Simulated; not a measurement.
Isomers of C$_{4}$H$_{5}$FO, relaxed with PBE0-D4/def2-TZVP; electronic energies, one conformer each and not always the lowest. Functionals use def2-TZVPP; CBS adds triple-zeta CCSD(T) − MP2 to the MP2 limit of def2-TZVPP and def2-QZVPP.

Problem. Order them by energy at frozen-core CCSD(T)/CBS, lowest first. (Best estimate.)
A. `COC1(F)C=C1`
B. `COC1=C(F)C1`
C. `C#COC(C)F`

Solution. C (0.0 kcal/mol), A (9.3 kcal/mol), B (28.4 kcal/mol).

Problem. How do PBE-D4, B2PLYP, PBE0-D4, HF/CBS(def2) place them (kcal/mol, against `C#COC(C)F`)? (An estimate is asked.)

Solution. The program gave:
| isomer | PBE-D4 | B2PLYP | PBE0-D4 | HF/CBS(def2) |
| --- | --- | --- | --- | --- |
| `COC1(F)C=C1` | 6.0 | 10.9 | 5.4 | 12.7 |
| `COC1=C(F)C1` | 20.2 | 28.0 | 21.6 | 33.2 |

Wall times of runs on species here: CCSD(T)/def2-TZVPP single point (3 runs), 2.8 to 3.7 min each. They ran on 4 threads of Arm Neoverse V1 or Arm Neoverse V2. Shared hosts; development build.
